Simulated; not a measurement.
Born–Oppenheimer molecular dynamics of H5N2 (7 atoms, charge 0, multiplicity 2). It starts at the highest image of a converged band. Of that band: The profile has 3 maxima (images 2, 5, 8) with wells between them (images 4, 6): this band takes more than one step, which may be the mechanism or a detour left from its start path. A vibrational analysis at the climbing image gives one clearly imaginary mode, 1228i cm⁻¹: a first-order saddle point.

Method: UKS BLYP-D4/def2-SVP.

```
ensemble                      : NVE (velocity Verlet)
time step                     : 0.5 fs
steps asked                   : 200
starting velocities drawn for : 300 K
seed                          : 7643
```

First frame:

```xyz
7
Properties=species:S:1:pos:R:3
H 0.530 -0.290 0.029
N 0.437 0.027 -1.193
N 0.117 -0.330 1.222
H 0.266 1.051 -1.223
H -0.459 -0.375 -1.531
H -0.838 -0.737 1.193
H -0.052 0.654 1.504
```

Task: How far do the bonds stretch over the last three quarters of this one trajectory? (Pairs bonded in most of those frames.)

Result: 
```
 bond  mean (Å)  spread (Å)  shortest  longest
H1–N2     1.039       0.036      0.98     1.10
N2–H4     1.033       0.023      0.99     1.07
N2–H5     1.032       0.019      1.00     1.07
N3–H6     1.048       0.022      1.01     1.08
N3–H7     1.049       0.015      1.02     1.08
```

Mean temperature of the second half: 170 K. The conserved energy stayed within 0.28 meV per atom of its start (net change 0.017 meV per atom), so the integration is sound. The temperature averaged 0.57 of the 300 K drawn at the start: a run that starts near a minimum puts about half its kinetic energy into the potential. A run of 0.1 ps of so small a system gives no equilibrium averages.

Run time: 5.1 min on 1 CPU thread of a shared host.
